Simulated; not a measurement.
Zinc-blende CdSe: smallest direct gap on the k points sampled by level of theory

No measured value is used here.

```tsv
level (code)	value (eV)	cell (Å³/atom)
LDA	…	27.10
PBE	0.50	29.73
r²SCAN+SOC	1.01	27.71
PBE0	2.06	28.91
Hartree–Fock	7.19	31.26
```

Problem. Complete the blanks.

Solution. 
- LDA, value (eV): 0.41

Computed values are for a static lattice. Spin–orbit coupling is included only where a level's name says +SOC; with heavier elements it mostly lowers gaps and can invert bands.  Hartree–Fock: the cell is over a tenth larger than the published one (the phase is the same; Hartree–Fock leaves out electron correlation, which usually makes cells too large). Values are at the level's own equilibrium cell; r²SCAN+SOC at a fixed cell, not relaxed at this level and not confirmed as the measured one. Cutoffs and k meshes differ between the levels. The program's density-functional and Hartree–Fock values are scalar-relativistic unless marked +SOC, with PAW data made under PBE.
